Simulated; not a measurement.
A run for the program: U-r2SCAN/cc-pVTZ on CH5N (SMILES CN), a point of a bond scan (R = 2.925 Å).

Input:
```yaml
crystal:
  periodic: [false, false, false]
  atoms:
    - {symbol: C, position_ang: [-0.70005941, 0.06748855, 0.07138632]}
    - {symbol: N, position_ang: [2.17359505, -0.16532345, -0.42118308]}
    - {symbol: H, position_ang: [-1.23298531, -0.63141399, -0.57539667]}
    - {symbol: H, position_ang: [-1.03026206, 1.07211150, -0.19787553]}
    - {symbol: H, position_ang: [-1.01405252, -0.12459213, 1.10674035]}
    - {symbol: H, position_ang: [2.50306986, -1.09475919, -0.18989520]}
    - {symbol: H, position_ang: [2.69086623, 0.48333265, 0.15982838]}
basis:
  gaussian:
    orbitals: cc-pVTZ
hamiltonian:
  xc: {name: r2SCAN}
magnetization: {spin_polarized: true, initial_magnetization: 0}
```

Problem. Give the final energy of this run.

Solution. -95.6870 hartree. Its determinant has ⟨S²⟩ = 0.90, a mixture of spin states.

Problem. How many basis functions does it have, and what does it roughly cost on one machine?

Solution. 130 functions; around 6 core-seconds (rough).
